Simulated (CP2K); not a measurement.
# P2H4 (SMILES PP): PBE0/aug-cc-pVDZ, part 2 of 2

CP2K 2026.2.

### Step 3. The distorted shape at the same level

The input, gas.inp:

```
&GLOBAL
    PROJECT gas
    RUN_TYPE ENERGY
    PRINT_LEVEL MEDIUM
&END GLOBAL

&FORCE_EVAL
    METHOD QUICKSTEP
    &DFT
        BASIS_SET_FILE_NAME ./aug_cc_pvdz.basis
        POTENTIAL_FILE_NAME POTENTIAL
        # Quickstep
        &QS
            METHOD GAPW
            EPS_DEFAULT 1.0E-10
        &END QS
        &MGRID
            CUTOFF 280
            REL_CUTOFF 50
            NGRIDS 4
        &END MGRID
        &POISSON
            PERIODIC NONE
            POISSON_SOLVER MULTIPOLE
        &END POISSON
        # self-consistent field
        &SCF
            SCF_GUESS ATOMIC
            EPS_SCF 1.0E-07
            MAX_SCF 100
            ADDED_MOS 5
            &DIAGONALIZATION
                ALGORITHM STANDARD
            &END DIAGONALIZATION
            &MIXING
                METHOD DIRECT_P_MIXING
                ALPHA 0.4
            &END MIXING
        &END SCF
        &XC
            &XC_FUNCTIONAL
                &HYB_GGA_XC_PBEH
                &END HYB_GGA_XC_PBEH
            &END XC_FUNCTIONAL
            # exact exchange
            &HF
                FRACTION 0.25
                &SCREENING
                    EPS_SCHWARZ 1.0E-10
                &END SCREENING
                &MEMORY
                    MAX_MEMORY 1050
                &END MEMORY
            &END HF
        &END XC
        &PRINT
            &MOMENTS
                PERIODIC F
                REFERENCE COM
                MAX_MOMENT 1
            &END MOMENTS
            &MO ON
                ENERGIES T
                OCCUPATION_NUMBERS T
                NDIGITS 6
                &EACH
                    QS_SCF 0
                &END EACH
                ADD_LAST NUMERIC
            &END MO
            &LOWDIN ON
            &END LOWDIN
            &HIRSHFELD OFF
            &END HIRSHFELD
        &END PRINT
    &END DFT
    # structure
    &SUBSYS
        # vacuum box
        &CELL
            ABC 9.9 11.6 10.9
            PERIODIC NONE
        &END CELL
        &COORD
            P      5.388237     4.749700     5.442592
            P      4.657937     6.847600     5.602992
            H      4.526137     4.276900     6.469892
            H      4.310463     4.353987     4.278108
            H      5.525937     7.323100     4.581992
            H      5.589537     7.188100     6.621892
        &END COORD
        &KIND P
            BASIS_SET aug-cc-pVDZ
            POTENTIAL ALL
            LEBEDEV_GRID 194
            RADIAL_GRID 100
        &END KIND
        &KIND H
            BASIS_SET aug-cc-pVDZ
            POTENTIAL ALL
            LEBEDEV_GRID 194
            RADIAL_GRID 100
        &END KIND
    &END SUBSYS
&END FORCE_EVAL
```

Launch:

```
$ OMP_NUM_THREADS=1 cp2k.psmp -i gas.inp > gas.out 2>&1
```

The log of the run:

```text
CP2K| version string:                                       CP2K version 2026.2
 CP2K| Input file name                                                   gas.inp

 GLOBAL| Basis set file name                                 ./aug_cc_pvdz.basis
 GLOBAL| Potential file name                                           POTENTIAL
 GLOBAL| Coordinate file name                                      __STD_INPUT__
 GLOBAL| Method name                                                        CP2K
 GLOBAL| Project name                                                        gas
 GLOBAL| Run type                                                         ENERGY
 GLOBAL| FFT library                                                       FFTW3
 GLOBAL| Diagonalization library                                       ScaLAPACK
 GLOBAL| Global print level                                               MEDIUM
 GLOBAL| Total number of message passing processes                             1
 GLOBAL| Number of threads for this process                                    1
 GLOBAL| CPU model name                                                  UNKNOWN

 CELL| Volume [angstrom^3]:                                          1251.756000
 CELL| Vector a [angstrom]:       9.900     0.000     0.000   |a| =     9.900000
 CELL| Vector b [angstrom]:       0.000    11.600     0.000   |b| =    11.600000
 CELL| Vector c [angstrom]:       0.000     0.000    10.900   |c| =    10.900000
 CELL| Angle (b,c), alpha [degree]:                                    90.000000
 CELL| Angle (a,c), beta  [degree]:                                    90.000000
 CELL| Angle (a,b), gamma [degree]:                                    90.000000
 CELL| Numerically orthorhombic:                                             YES
 CELL| Periodicity                                                          NONE

 GENERATE|  Preliminary Number of Bonds generated:                             0
 GENERATE|  Achieved consistency in connectivity generation.

 PW_GRID| Information for grid number                                          1
 PW_GRID| Cutoff [a.u.]                                                     23.7
 PW_GRID| spherical cutoff:                                                   NO
 PW_GRID|   Bounds   1              0      49                Points:          50
 PW_GRID|   Bounds   2              0      49                Points:          50
 PW_GRID|   Bounds   3              0      49                Points:          50
 PW_GRID| Volume element (a.u.^3)  0.6758E-01     Volume (a.u.^3)      8447.2683
 PW_GRID| Grid span                                                    HALFSPACE

 DFT| Spin restricted Kohn-Sham (RKS) calculation                            RKS
 DFT| Multiplicity                                                             1
 DFT| Number of spin states                                                    1
 DFT| Charge                                                                   0
 DFT| Self-interaction correction (SIC)                                       NO
 DFT| Cutoffs: density                                              1.000000E-10
 DFT|          gradient                                             1.000000E-10
 DFT|          tau                                                  1.000000E-10
 DFT|          cutoff_smoothing_range                               0.000000E+00
 DFT| XC density smoothing                                                  NONE
 DFT| XC derivatives                                                          PW

 FUNCTIONAL| HYB_GGA_XC_PBEH:
 FUNCTIONAL| {scale=1.000, spin-unpolarized}

[... 183 lines left out ...]
  Step     Update method      Time    Convergence         Total energy    Change
[... 1 line left out ...]
  Decoupling Energy:                                               0.0000548830
[... 2 lines left out ...]
  Decoupling Energy:                                               0.0000352740
[... 1 line left out ...]
  Decoupling Energy:                                               0.0000266058
[... 1 line left out ...]
  Decoupling Energy:                                               0.0000222731
[... 1 line left out ...]
  Decoupling Energy:                                               0.0000199335
[... 1 line left out ...]
  Decoupling Energy:                                               0.0000186070
[... 1 line left out ...]
  Decoupling Energy:                                               0.0000178315
[... 1 line left out ...]
  Decoupling Energy:                                               0.0000166597
[... 1 line left out ...]
  Decoupling Energy:                                               0.0000166336
[... 1 line left out ...]
  Decoupling Energy:                                               0.0000166474
[... 1 line left out ...]
  Decoupling Energy:                                               0.0000166453
[... 1 line left out ...]
  Decoupling Energy:                                               0.0000166460
[... 1 line left out ...]
  Decoupling Energy:                                               0.0000166457
[... 1 line left out ...]
  Decoupling Energy:                                               0.0000166458
[... 2 lines left out ...]
  *** SCF run converged in    14 steps ***

  Electronic density on regular grids:        -20.8111159863       13.1888840137
  Core density on regular grids:               34.0000000000        0.0000000000
  Hard and soft densities (Lebedev):          -64.9887264200      -51.7998428218
  Total Rho_soft + Rho1_hard - Rho1_soft      -33.9999995845
  Total charge density (r-space):               0.0000004155
  Total Rho_soft + Rho0_soft (g-space):         0.0000003450

  Overlap energy of the core charge distribution:               0.00000024500465
  Self energy of the core charge distribution:               -300.85737559883847
  Core Hamiltonian energy:                                   -385.65319089828205
  Hartree energy:                                              79.73123695037557
  Exchange-correlation energy:                                 -8.26384106178204
  Hartree-Fock Exchange energy:                               -11.64070139982730

  GAPW| Exc from hard and soft atomic rho1:                   -27.71441945602309
  GAPW| local Eh = 1 center integrals:                        -30.42767805045810

  Total energy:                                              -684.82596926983092

 MO| EIGENVALUES AND OCCUPATION NUMBERS
 MO|
 MO|  Index      Eigenvalue [a.u.]        Eigenvalue [eV]             Occupation
 MO|      1             -77.253265           -2102.168252               2.000000
 MO|      2             -77.240808           -2101.829282               2.000000
 MO|      3              -6.633632            -180.510317               2.000000
[... 18 lines of this table left out ...]
 MO|     22               0.025598               0.696554               0.000000
 MO| Sum:                                                              34.000000
 MO| E(Fermi):           -0.253569 a.u.         -6.899951 eV
 MO| Band gap:            0.232257 a.u.          6.320030 eV

 !-----------------------------------------------------------------------------!
                     Mulliken Population Analysis

 #  Atom  Element  Kind  Atomic population                           Net charge
       1     P        1         15.690278                             -0.690278
       2     P        1         15.798770                             -0.798770
       3     H        2          0.570368                              0.429632
       4     H        2          0.748776                              0.251224
       5     H        2          0.596193                              0.403807
       6     H        2          0.595616                              0.404384
 # Total charge                             34.000000                  0.000000

 !-----------------------------------------------------------------------------!

 LOWDIN POPULATION ANALYSIS

 #  Atom  Element  Kind  Atomic population                           Net charge
       1     P        1         14.810225                              0.189775
       2     P        1         14.779373                              0.220627
       3     H        2          1.138201                             -0.138201
       4     H        2          1.032645                             -0.032645
       5     H        2          1.119583                             -0.119583
       6     H        2          1.119972                             -0.119972
 # Total charge                             34.000000                  0.000000

 ELECTRIC/MAGNETIC MOMENTS
  Reference Point [Bohr]              9.48820926     10.95634446     10.43254343
  Charges
    Electronic=    -34.00000000    Core=    34.00000000    Total=    -0.00000000
  Dipoles are based on the traditional operator.
  Dipole moment [Debye]
    X=  0.1242722E+00 Y=  0.8839443E-01 Z=  0.1734967E+00  Total=      0.2309940

 ENERGY| Total FORCE_EVAL ( QS ) energy [hartree]           -684.825969269830921

 MEMORY| Estimated peak process memory [MiB]                                 748

 -------------------------------------------------------------------------------
 ----                             MULTIGRID INFO                            ----
 -------------------------------------------------------------------------------
 count for grid        1:          27855          cutoff [a.u.]          140.00
 count for grid        2:           1451          cutoff [a.u.]           46.67
 count for grid        3:           2021          cutoff [a.u.]           15.56
 count for grid        4:            526          cutoff [a.u.]            5.19
 total gridlevel count  :          31853

 -------------------------------------------------------------------------------
 -                                                                             -
 -                                T I M I N G                                  -
 -                                                                             -
 -------------------------------------------------------------------------------
 SUBROUTINE                       CALLS  ASD         SELF TIME        TOTAL TIME
                                MAXIMUM       AVERAGE  MAXIMUM  AVERAGE  MAXIMUM
 CP2K                                 1  1.0    0.044    0.044   26.851   26.851
 qs_energies                          1  2.0    0.000    0.000   26.510   26.510
 scf_env_do_scf                       1  3.0    0.000    0.000   26.340   26.340
 scf_env_do_scf_inner_loop           14  4.0    0.001    0.001   26.340   26.340
 qs_ks_update_qs_env                 14  5.0    0.000    0.000   24.823   24.823
 rebuild_ks_matrix                   14  6.0    0.000    0.000   24.822   24.822
 qs_ks_build_kohn_sham_matrix        14  7.0    0.003    0.003   24.822   24.822
 qs_vxc_create                       14  8.0    0.000    0.000   11.540   11.540
 xc_vxc_pw_create                    14  9.0    0.109    0.109   11.540   11.540
 xc_rho_set_and_dset_create          14 10.0    0.068    0.068    9.082    9.082
 xc_functional_eval                 182 10.1    0.002    0.002    8.841    8.841
 libxc_lda_eval                     182 11.1    8.837    8.837    8.839    8.839
 hfx_ks_matrix                       14  8.0    0.000    0.000    6.825    6.825
 integrate_four_center               14  9.0    0.004    0.004    6.823    6.823
 integrate_four_center_main          14 10.0    0.002    0.002    6.218    6.218
 -------------------------------------------------------------------------------

 -------------------------------------------------------------------------------
```

It took 27 s on 1 thread of Arm Neoverse V2, shared host; peak memory 0.73 GiB.

### Step 4. Results

The summary covers parts 1 to 2.

Level: PBE0/aug-cc-pVDZ.

```
                                                         quantity          value
                                        first shape: total energy  -684.83704 Eh
                                       first shape: dipole moment         0.00 D
                                         first shape: HOMO energy       -6.86 eV
                                         first shape: LUMO energy       -0.39 eV
                                       first shape: HOMO–LUMO gap        6.47 eV
                                    distorted shape: total energy  -684.82597 Eh
                                   distorted shape: dipole moment         0.23 D
                                     distorted shape: HOMO energy       -6.90 eV
                                     distorted shape: LUMO energy       -0.58 eV
                                   distorted shape: HOMO–LUMO gap        6.32 eV
energy change with the P1–H4 bond stretched from 1.422 to 1.635 Å       0.301 eV
```

With the P1–H4 bond stretched from 1.422 to 1.635 Å the energy rises by 0.30 eV (6.9 kcal/mol). The first shape isn't relaxed at this level, so the change isn't measured from a minimum.
